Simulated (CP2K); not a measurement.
**PM6 run of PH2 (SMILES [PH2])**

What is the energy change on altering one bond length of PH2 at PM6? 

The results are computed with CP2K 2026.2.

8 further runs of the same task are left out: 6 that didn't finish, 2 set aside as unsound or not needed.

## Step 1: The structure to begin with

The species is PH2 (3 atoms), meant as a doublet with charge 0. SMILES: `[PH2]`. The shape is that of a PBE0-D4/def2-TZVP optimisation.

Bond lengths: P1–H2 1.424 Å, P1–H3 1.424 Å. Angles: H2–P1–H3 91.5°.

## Step 2: A single-point energy at PM6

The input, molecule.xyz:

```xyz
3

P      0.525730    -0.309370     0.258210
H      0.114640     1.051490     0.176750
H     -0.640370    -0.742120    -0.434970
```

The input, run.inp:

```
&GLOBAL
    PROJECT_NAME run
    RUN_TYPE ENERGY
    PRINT_LEVEL MEDIUM
&END

&FORCE_EVAL
    METHOD QS
    &DFT
        CHARGE 0
        MULTIPLICITY 2
        UKS T
        &QS
            METHOD PM6
            EPS_DEFAULT 1.0E-10
            &SE
                &COULOMB
                    CUTOFF [angstrom] 50
                    RC_RANGE [angstrom] 0
                &END
                &EXCHANGE
                    CUTOFF [angstrom] 50
                    RC_RANGE [angstrom] 0
                &END
            &END
        &END
        ! no periodic images
        &POISSON
            PERIODIC NONE
            POISSON_SOLVER ANALYTIC
        &END
        ! self-consistent field
        &SCF
            SCF_GUESS ATOMIC
            EPS_SCF 1.0E-06
            MAX_SCF 100
            ADDED_MOS 8
            &DIAGONALIZATION
                ALGORITHM STANDARD
            &END
            &MIXING
                METHOD DIRECT_P_MIXING
                ALPHA 0.4
            &END
        &END
        ! extra output
        &PRINT
            &MOMENTS
                PERIODIC F
                REFERENCE COM
                MAX_MOMENT 1
            &END
            &MO ON
                ENERGIES T
                OCCUPATION_NUMBERS T
                NDIGITS 6
                &EACH
                    QS_SCF 0
                &END
                ADD_LAST NUMERIC
            &END
            &HIRSHFELD OFF
            &END
        &END
    &END
    &SUBSYS
        ! box in angstrom
        &CELL
            ABC [angstrom] 13.2 13.8 12.7
            PERIODIC NONE
        &END
        &TOPOLOGY
            COORD_FILE_NAME molecule.xyz
            COORD_FILE_FORMAT XYZ
            &CENTER_COORDINATES
            &END
        &END
    &END
&END
```

Launch:

```bash
$ OMP_NUM_THREADS=1 cp2k.psmp -i run.inp > run.out 2>&1
```

The log of the run:

```text
CP2K| version string:                                       CP2K version 2026.2
[...]
 GLOBAL| Method name                                                        CP2K
[...]
 GLOBAL| Run type                                                         ENERGY
[...]
 *** WARNING in qs_environment.F:2210 :: More added MOs requested than     ***
 *** available. The full set of unoccupied MOs will be used. Use           ***
 *** 'ADDED_MOS -1' to always use all available MOs and to get rid of this ***
[...]
                             - Atoms:                                          3
[...]
                             - Spherical basis functions:                     11
[...]
 Number of electrons:                                                          4
[...]
     1 P_Mix/Diag. 0.40E+00    0.0     0.46866291        -4.7467600615 -4.75E+00
[...]
    15 DIIS/Diag.  0.12E-06    0.0     0.00000019        -6.1898310302 -8.01E-12
  *** SCF run converged in    15 steps ***
  Core-core repulsion energy [eV]:                             92.37926312735428
  Core Hamiltonian energy [eV]:                              -263.46533926852078
  Two-electron integral energy [eV]:                            5.30441594291331
  Electronic energy [eV]:                                    -260.81313129706410
  Total energy [eV]:                                         -168.43386816970988
  Atomic reference energy [eV]:                               169.95758685787791
  Heat of formation [kcal/mol]:                                35.13779047481799
[...]
 SE_DIPOLE| Moment [Debye]          1.43143055      -0.84233204       0.70305046
 SE_DIPOLE| Derivative [a.u.]       0.00000000       0.00000000       0.00000000
 ENERGY| Total FORCE_EVAL ( QS ) energy [hartree]             -6.189831030189503
[...]
```

Run time: 0.28 s. Hardware: 1 thread of Arm Neoverse V1, shared host.

## Step 3: The distorted shape, same level

The input, molecule.xyz:

```xyz
3

P      1.019026    -1.942362     0.355960
H      0.114640     1.051490     0.176750
H     -0.147074    -2.375112    -0.337220
```

The input, gas.inp:

```
&GLOBAL
  PROJECT gas
  RUN_TYPE ENERGY
  PRINT_LEVEL MEDIUM
&END
&FORCE_EVAL
  METHOD Quickstep
  &DFT
    CHARGE 0
    MULTIPLICITY 2
    UKS T
    # Quickstep
    &QS
      METHOD PM6
      EPS_DEFAULT 1.0E-10
      &SE
        &COULOMB
          CUTOFF [angstrom] 50
          RC_RANGE [angstrom] 0
        &END
        &EXCHANGE
          CUTOFF [angstrom] 50
          RC_RANGE [angstrom] 0
        &END
      &END
    &END
    # no periodic images
    &POISSON
      PERIODIC NONE
      POISSON_SOLVER ANALYTIC
    &END
    &SCF
      SCF_GUESS ATOMIC
      EPS_SCF 1.0E-06
      MAX_SCF 100
      ADDED_MOS 8
      &DIAGONALIZATION
        ALGORITHM STANDARD
      &END
      &MIXING
        METHOD DIRECT_P_MIXING
        ALPHA 0.4
      &END
    &END
    &PRINT
      &MOMENTS
        PERIODIC F
        REFERENCE COM
        MAX_MOMENT 1
      &END
      &MO ON
        ENERGIES T
        OCCUPATION_NUMBERS T
        NDIGITS 6
        &EACH
          QS_SCF 0
        &END
        ADD_LAST NUMERIC
      &END
      &HIRSHFELD OFF
      &END
    &END
  &END
  &SUBSYS
    # vacuum box
    &CELL
      ABC [angstrom] 13.2 15.4 12.7
      PERIODIC NONE
    &END
    &TOPOLOGY
      COORD_FILE_NAME molecule.xyz
      COORD_FILE_FORMAT XYZ
      &CENTER_COORDINATES
      &END
    &END
  &END
&END
```

Launch:

```bash
$ OMP_NUM_THREADS=1 cp2k.psmp -i gas.inp -o gas.out
```

The log of the run:

```text
CP2K| version string:                                       CP2K version 2026.2
[...]
 GLOBAL| Method name                                                        CP2K
[...]
 GLOBAL| Run type                                                         ENERGY
[...]
 GENERATE| WARNING:: No connections detected for Hydrogen - Atom Nr:         2 !
 GENERATE|  Preliminary Number of Bonds generated:                             0
 GENERATE|  Achieved consistency in connectivity generation.
[...]
 *** WARNING in qs_environment.F:2210 :: More added MOs requested than     ***
 *** available. The full set of unoccupied MOs will be used. Use           ***
 *** 'ADDED_MOS -1' to always use all available MOs and to get rid of this ***
[...]
                             - Atoms:                                          3
[...]
                             - Spherical basis functions:                     11
[...]
 Number of electrons:                                                          4
[...]
     1 P_Mix/Diag. 0.40E+00    0.0     0.46874344        -4.9631668036 -4.96E+00
[...]
    23 DIIS/Diag.  0.29E-06    0.0     0.00000075        -6.0711791303 -9.11E-12
  *** SCF run converged in    23 steps ***
  Core-core repulsion energy [eV]:                             68.23361607960469
  Core Hamiltonian energy [eV]:                              -252.45438165112495
  Two-electron integral energy [eV]:                           38.03115959271847
  Electronic energy [eV]:                                    -233.43880185476573
  Total energy [eV]:                                         -165.20518577516103
  Atomic reference energy [eV]:                               169.95758685787791
  Heat of formation [kcal/mol]:                               109.59298116739251
[...]
 SE_DIPOLE| Moment [Debye]          1.19060483       0.41481722       0.70483748
 SE_DIPOLE| Derivative [a.u.]       0.00000000       0.00000000       0.00000000
 ENERGY| Total FORCE_EVAL ( QS ) energy [hartree]             -6.071179130250540
[...]
```

Run time: 0.3 s. Hardware: 1 thread of Arm Neoverse V1, shared host.

## Step 4: Results

Level: PM6.

| quantity | value |
| --- | --- |
| first shape: total energy | -6.18983 Eh |
| first shape: dipole moment | 1.80 D |
| first shape: HOMO energy (highest over α and β) | -9.33 eV |
| first shape: LUMO energy (lowest over α and β) | -0.61 eV |
| first shape: heat of formation | 35.1 kcal/mol |
| distorted shape: total energy | -6.07118 Eh |
| distorted shape: dipole moment | 1.44 D |
| distorted shape: HOMO energy (highest over α and β) | -9.52 eV |
| distorted shape: LUMO energy (lowest over α and β) | -0.36 eV |
| distorted shape: heat of formation | 109.6 kcal/mol |
| energy change with the P1–H2 bond stretched from 1.424 to 3.133 Å | 3.229 eV |

What this shows: With the P1–H2 bond stretched from 1.424 to 3.133 Å the energy rises by 3.23 eV (312 kJ/mol). The first shape isn't relaxed at this level, so the change isn't measured from a minimum.
